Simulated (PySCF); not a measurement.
Results of EOM-CCSD in PySCF (GTH pseudopotentials, Gaussian basis, TZ basis) for rock-salt LiCl.

The same calculation (at the measured cell, 16.974 Å³/atom) with different numerical settings; throughout: k mesh 2×2×2:

```
run  orbitals correlated  gap over the k-points evaluated (eV)   rough time
---  -------------------  ------------------------------------  -----------
1                     14                                 7.698   6 core-min
2                     27                                 7.676  60 core-min
3                     40                                     …     6 core-h
```

Q: Complete the blanks.

A: 
- 3, gap over the k-points evaluated (eV): 7.723

In the column gap over the k-points evaluated (eV) the first row differs from the last by -0.025 and the next to last by -0.047.

The last row is no converged limit: all gaps come from one coarse k mesh, with no Madelung shift or extrapolation to the infinite crystal, and this finite-size error is far larger than the differences between the rows.
